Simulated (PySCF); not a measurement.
# Si3H8 (trisilane) at 5 levels

Wanted: a comparison of 5 runs (HF/6-31G*, TPSS/6-31G, B3LYP/6-31G*, PBE/def2-SVP, PBE0/def2-SVP) of Si3H8 (trisilane). Input form: a Python script.

Program for the calculation: PySCF 2.14.0.

**1. The system as given**

The species is Si3H8 (11 atoms), meant as a singlet with charge 0. SMILES: `[SiH3][SiH2][SiH3]`. The shape is that of a PBE0-D4/def2-TZVP optimisation.

Bond lengths: Si1–Si2 2.338 Å, Si2–Si3 2.338 Å, Si1–H4 1.488 Å, Si1–H5 1.488 Å, Si1–H6 1.488 Å, Si2–H7 1.490 Å, Si2–H8 1.490 Å, Si3–H9 1.488 Å, Si3–H10 1.488 Å, Si3–H11 1.488 Å. Some angles: Si1–Si2–Si3 110.4°, Si1–Si2–H7 109.6°, Si1–Si2–H8 109.6°, Si3–Si2–H7 109.6°, Si3–Si2–H8 109.6°, Si2–Si1–H4 111.2°, Si2–Si1–H5 109.8°, Si2–Si1–H6 109.8°, Si2–Si3–H9 109.8°, Si2–Si3–H10 109.8°.

**2. Energy and forces at HF/6-31G(d) (spherical functions) (run 1)**

job.py reads:

```python
# [SiH3][SiH2][SiH3]
from pyscf import gto

mol = gto.Mole()
mol.atom = [
    ('Si', (-1.292570, 1.366730, -0.525270)),
    ('Si', (-0.462570, -0.807300, -0.296320)),
    ('Si', (1.631930, -0.774400, 0.742750)),
    ('H', (-2.625850, 1.367720, -1.185120)),
    ('H', (-0.354030, 2.180440, -1.344070)),
    ('H', (-1.422540, 2.000090, 0.814640)),
    ('H', (-0.343400, -1.440160, -1.640160)),
    ('H', (-1.410380, -1.620800, 0.516390)),
    ('H', (1.515950, -0.154940, 2.090430)),
    ('H', (2.583820, 0.031780, -0.068050)),
    ('H', (2.179610, -2.149160, 0.894770)),
]
mol.charge = 0
mol.verbose = 3
mol.max_memory = 1860
mol.basis = '6-31g*'
mol.build()

mf = mol.RHF()
mf.conv_tol = 1e-10
mf.kernel()
if not mf.converged:
    mf = mf.newton().run(mf.mo_coeff, mf.mo_occ)

energy = mf.e_tot
print(f'total energy: {energy:.8f} hartree')
grad = mf.nuc_grad_method().kernel()
mf.analyze()
```

Started as:

```sh
$ OMP_NUM_THREADS=1 python job.py
```

The log of the run:

```text
converged SCF energy = -871.382498469639
total energy: -871.38249847 hartree
--------------- RHF gradients ---------------
         x                y                z
0 Si     0.0036610142    -0.0064509588     0.0012719058
1 Si     0.0035331676     0.0061640234     0.0022655819
2 Si    -0.0067075460     0.0011345881    -0.0032252124
3 H    -0.0034602767    -0.0003601664    -0.0017433528
4 H     0.0024849188     0.0016344003    -0.0021332527
5 H    -0.0002838699     0.0011671895     0.0034541290
6 H     0.0005082182    -0.0012629668    -0.0033102218
7 H    -0.0022227590    -0.0017277956     0.0022143201
8 H    -0.0007033971     0.0014653795     0.0032805090
9 H     0.0020614379     0.0019515652    -0.0023094920
10 H     0.0011290920    -0.0037152583     0.0002350859
----------------------------------------------
**** MO energy ****
MO #1   energy= -68.7545399763948  occ= 2
MO #2   energy= -68.7545312775086  occ= 2
MO #3   energy= -68.747665461275   occ= 2
MO #4   energy= -6.12109504420794  occ= 2
MO #5   energy= -6.12109322350967  occ= 2
MO #6   energy= -6.11589050709677  occ= 2
MO #7   energy= -4.22619022326092  occ= 2
MO #8   energy= -4.22618703142105  occ= 2
MO #9   energy= -4.22617792752123  occ= 2
MO #10  energy= -4.22617500741165  occ= 2
MO #11  energy= -4.22597148790523  occ= 2
MO #12  energy= -4.22595748308498  occ= 2
MO #13  energy= -4.22092565243165  occ= 2
MO #14  energy= -4.22072897562962  occ= 2
MO #15  energy= -4.22060167965687  occ= 2
MO #16  energy= -0.771247314733528 occ= 2
MO #17  energy= -0.716564388717842 occ= 2
MO #18  energy= -0.653553192078526 occ= 2
MO #19  energy= -0.508031921144062 occ= 2
MO #20  energy= -0.494468550632261 occ= 2
MO #21  energy= -0.484290711092369 occ= 2
MO #22  energy= -0.483669511558368 occ= 2
MO #23  energy= -0.468232095914886 occ= 2
MO #24  energy= -0.422960261042525 occ= 2
MO #25  energy= -0.384893845357977 occ= 2
MO #26  energy= 0.119982934913675  occ= 0
MO #27  energy= 0.135763284206644  occ= 0
MO #28  energy= 0.136574651211586  occ= 0
MO #29  energy= 0.141224018308622  occ= 0
MO #30  energy= 0.157377894100359  occ= 0
MO #31  energy= 0.203398414837849  occ= 0
MO #32  energy= 0.207215539794665  occ= 0
MO #33  energy= 0.253882148482542  occ= 0
MO #34  energy= 0.267831362504015  occ= 0
MO #35  energy= 0.274630317522564  occ= 0
MO #36  energy= 0.305954953039021  occ= 0
MO #37  energy= 0.337039411411452  occ= 0
MO #38  energy= 0.3688729902659    occ= 0
MO #39  energy= 0.382971544489368  occ= 0
MO #40  energy= 0.393498119797256  occ= 0
MO #41  energy= 0.406222599621867  occ= 0
MO #42  energy= 0.415207753224167  occ= 0
MO #43  energy= 0.430736985625482  occ= 0
MO #44  energy= 0.463649180229854  occ= 0
MO #45  energy= 0.466742433680528  occ= 0
MO #46  energy= 0.603664349802721  occ= 0
MO #47  energy= 0.604562805144676  occ= 0
MO #48  energy= 0.703674098107983  occ= 0
MO #49  energy= 0.717266332964818  occ= 0
MO #50  energy= 0.790285196684802  occ= 0
MO #51  energy= 0.837760564764517  occ= 0
MO #52  energy= 0.837916264472925  occ= 0
MO #53  energy= 0.866616674906518  occ= 0
MO #54  energy= 0.874990626820984  occ= 0
MO #55  energy= 0.885555414200317  occ= 0
MO #56  energy= 0.893752779236215  occ= 0
MO #57  energy= 0.911365854122538  occ= 0
MO #58  energy= 0.915263480075466  occ= 0
MO #59  energy= 0.949788931525837  occ= 0
MO #60  energy= 0.992746468651578  occ= 0
MO #61  energy= 1.02900834396327   occ= 0
MO #62  energy= 1.14570343202842   occ= 0
MO #63  energy= 1.30471861419266   occ= 0
MO #64  energy= 1.41344341429491   occ= 0
MO #65  energy= 1.41616673856327   occ= 0
MO #66  energy= 1.43571000488954   occ= 0
MO #67  energy= 1.4400711278882    occ= 0
MO #68  energy= 1.4550966434994    occ= 0
MO #69  energy= 1.47313004441568   occ= 0
MO #70  energy= 1.47548222853552   occ= 0
 ** Mulliken atomic charges  **
charge of    0Si =      0.34547
charge of    1Si =      0.20384
charge of    2Si =      0.34547
charge of    3H =     -0.11088
charge of    4H =     -0.11493
charge of    5H =     -0.11493
charge of    6H =     -0.10665
charge of    7H =     -0.10664
charge of    8H =     -0.11492
charge of    9H =     -0.11494
charge of   10H =     -0.11088
Dipole moment(X, Y, Z, Debye): -0.04833, -0.08424, -0.03080
```

It took 13 s on 1 thread of Arm Neoverse N1, shared host; peak memory 0.14 GiB.

**3. Energy and forces at TPSS/6-31G (run 2)**

input.py reads:

```python
import pyscf.grad
from pyscf import gto, dft

molecule = gto.M(
    atom='''
Si    -2.442603     2.582745    -0.992616
Si    -0.874131    -1.525576    -0.559964
Si     3.083901    -1.463404     1.403594
H     -4.962137     2.584616    -2.239552
H     -0.669020     4.120434    -2.539924
H     -2.688211     3.779622     1.539446
H     -0.648932    -2.721508    -3.099453
H     -2.665232    -3.062868     0.975836
H      2.864730    -0.292794     3.950340
H      4.882712     0.060055    -0.128596
H      4.118866    -4.061324     1.690870
''',
    verbose=4,
    basis='6-31g',
    max_memory=1860,
    unit='bohr',
)

mf = dft.RKS(molecule)
mf.xc = 'tpss'
mf.grids.level = 5
mf.conv_tol = 1e-10
mf.kernel()
if not mf.converged:
    mf = mf.newton().run(mf.mo_coeff, mf.mo_occ)

energy = mf.e_tot
print('Final energy', energy)
grad = mf.Gradients().kernel()
mf.analyze()
```

Started as:

```sh
$ OMP_NUM_THREADS=1 python input.py
```

The log of the run:

```text
PySCF version 2.14.0

[... 93 lines left out ...]
Total Energy =                        -873.223518979863115
[... 7 lines left out ...]
MO #1   energy= -65.6734138917753  occ= 2
[... 5 lines left out ...]
MO #7   energy= -3.4935631020115   occ= 2
[... 5 lines left out ...]
MO #13  energy= -3.49055012670222  occ= 2
[... 5 lines left out ...]
MO #19  energy= -0.349242011988682 occ= 2
[... 5 lines left out ...]
MO #25  energy= -0.265520624222808 occ= 2
[... 5 lines left out ...]
MO #31  energy= 0.0802537062706818 occ= 0
[... 5 lines left out ...]
MO #37  energy= 0.191817972453135  occ= 0
[... 5 lines left out ...]
MO #43  energy= 0.251084425758144  occ= 0
[... 5 lines left out ...]
MO #49  energy= 0.974020177769295  occ= 0
[... 5 lines left out ...]
MO #55  energy= 1.04952436207681   occ= 0
[... 30 lines left out ...]
pop of  2 Si 3s           1.11587
pop of  2 Si 4s           0.00458
pop of  2 Si 2px          1.99985
pop of  2 Si 2py          1.99987
pop of  2 Si 2pz          1.99986
pop of  2 Si 3px          0.91047
pop of  2 Si 3py          0.89257
pop of  2 Si 3pz          0.89430
pop of  2 Si 4px          0.01117
pop of  2 Si 4py          0.01319
pop of  2 Si 4pz          0.01299
pop of  3 H 1s            1.04319
pop of  3 H 2s            0.00243
pop of  4 H 1s            1.04592
pop of  4 H 2s            0.00248
pop of  5 H 1s            1.04593
pop of  5 H 2s            0.00248
pop of  6 H 1s            1.03972
pop of  6 H 2s            0.00262
pop of  7 H 1s            1.03971
pop of  7 H 2s            0.00262
pop of  8 H 1s            1.04592
pop of  8 H 2s            0.00248
pop of  9 H 1s            1.04594
pop of  9 H 2s            0.00248
pop of  10 H 1s           1.04319
pop of  10 H 2s           0.00243
 ** Mulliken atomic charges  **
charge of    0Si =      0.14544
charge of    1Si =      0.07866
charge of    2Si =      0.14544
charge of    3H =     -0.04562
charge of    4H =     -0.04841
charge of    5H =     -0.04841
charge of    6H =     -0.04233
charge of    7H =     -0.04233
charge of    8H =     -0.04840
charge of    9H =     -0.04842
charge of   10H =     -0.04562
Dipole moment(X, Y, Z, Debye): -0.02224, -0.03875, -0.01413
```

Run time: 47 s. Hardware: 1 thread of Arm Neoverse N1, shared host; peak memory 0.57 GiB.

Runs 3 to 4 aren't shown in full; the table further down has their settings and results.

**4. Energy and gradient at PBE0/def2-SVP (run 5)**

Changes to input.py since step 3:

```diff
@@ -1,5 +1,4 @@
-import pyscf.grad
 from pyscf import gto, dft
 
-molecule = gto.M(
+mol = gto.M(
     atom='''
@@ -18,11 +17,11 @@
     verbose=4,
-    basis='6-31g',
+    unit='bohr',
+    spin=0,
+    basis='def2-svp',
     max_memory=1860,
-    unit='bohr',
 )
 
-mf = dft.RKS(molecule)
-mf.xc = 'tpss'
+mf = dft.RKS(mol, xc='pbe0')
+mf.conv_tol = 1e-10
 mf.grids.level = 5
-mf.conv_tol = 1e-10
 mf.kernel()
@@ -31,5 +30,5 @@
 
-energy = mf.e_tot
-print('Final energy', energy)
-grad = mf.Gradients().kernel()
+e_final = mf.e_tot
+print('Final energy', e_final)
+grad = mf.nuc_grad_method().kernel()
 mf.analyze()
```

Started as:

```sh
$ OMP_NUM_THREADS=1 python input.py
```

The log of the run:

```text
PySCF version 2.14.0

[... 89 lines left out ...]
Total Energy =                        -872.617617894787259
[... 10 lines left out ...]
MO #4   energy= -5.33369658415782  occ= 2
[... 8 lines left out ...]
MO #13  energy= -3.66871225577292  occ= 2
[... 8 lines left out ...]
MO #22  energy= -0.362259160297788 occ= 2
[... 8 lines left out ...]
MO #31  energy= 0.0704389103735181 occ= 0
[... 8 lines left out ...]
MO #40  energy= 0.304665771791423  occ= 0
[... 8 lines left out ...]
MO #49  energy= 0.467599795792902  occ= 0
[... 8 lines left out ...]
MO #58  energy= 0.598015547999998  occ= 0
[... 8 lines left out ...]
MO #67  energy= 0.930778493180668  occ= 0
[... 8 lines left out ...]
MO #76  energy= 1.50780852274458   occ= 0
[... 8 lines left out ...]
MO #85  energy= 1.73819347679202   occ= 0
[... 8 lines left out ...]
MO #94  energy= 2.23956999963146   occ= 0
[... 69 lines left out ...]
pop of  5 H 2py           0.00061
pop of  5 H 2pz           0.00251
pop of  6 H 1s            1.05293
pop of  6 H 2s            0.00381
pop of  6 H 2px           0.00002
pop of  6 H 2py           0.00055
pop of  6 H 2pz           0.00230
pop of  7 H 1s            1.05292
pop of  7 H 2s            0.00381
pop of  7 H 2px           0.00117
pop of  7 H 2py           0.00089
pop of  7 H 2pz           0.00082
pop of  8 H 1s            1.06402
pop of  8 H 2s            0.00360
pop of  8 H 2px           0.00002
pop of  8 H 2py           0.00054
pop of  8 H 2pz           0.00259
pop of  9 H 1s            1.06404
pop of  9 H 2s            0.00360
pop of  9 H 2px           0.00134
pop of  9 H 2py           0.00091
pop of  9 H 2pz           0.00090
pop of  10 H 1s           1.06095
pop of  10 H 2s           0.00366
pop of  10 H 2px          0.00046
pop of  10 H 2py          0.00265
pop of  10 H 2pz          0.00004
 ** Mulliken atomic charges  **
charge of    0Si =      0.21831
charge of    1Si =      0.10120
charge of    2Si =      0.21831
charge of    3H =     -0.06776
charge of    4H =     -0.07077
charge of    5H =     -0.07077
charge of    6H =     -0.05961
charge of    7H =     -0.05960
charge of    8H =     -0.07076
charge of    9H =     -0.07078
charge of   10H =     -0.06776
Dipole moment(X, Y, Z, Debye): -0.03060, -0.05337, -0.01955
```

It took 54 s on 1 thread of Arm Neoverse N1, shared host; peak memory 0.92 GiB.

**5. Overview of the runs**

```
run                               level  integration grid  energy (Eh)  dipole moment (D)  HOMO energy (eV)  LUMO energy (eV)  wall time
  1     HF/6-31G* (spherical functions)                 –  -871.382498               0.10            -10.47              3.26       13 s
  2                          TPSS/6-31G                 5  -873.223519               0.05             -7.23             -0.22       47 s
  3  B3LYP/6-31G* (spherical functions)                 5  -873.277404               0.09             -7.74              0.02       40 s
  4                        PBE/def2-SVP                 5  -872.517809               0.06             -7.00             -0.82       48 s
  5                       PBE0/def2-SVP                 5  -872.617618               0.06             -8.11             -0.04       54 s
```

**6. What came out**

| quantity | value |
| --- | --- |
| run 5: total energy | -872.61762 Eh |
| run 5: dipole moment | 0.06 D |
| run 5: HOMO energy | -8.11 eV |
| run 5: LUMO energy | -0.04 eV |
| run 5: HOMO–LUMO gap | 8.06 eV |
| run 5: largest force on an atom | 0.149 eV/Å |

In words: The dipole moment (its size) runs from 0.05 D (TPSS/6-31G) to 0.10 D (HF/6-31G*). The two ends differ in method and basis. The HOMO–LUMO gap runs from 6.18 eV (PBE/def2-SVP) to 13.74 eV (HF/6-31G*). Totals of different functionals can't be ranked against each other. All runs together took 3.4 min, the longest 54 s.
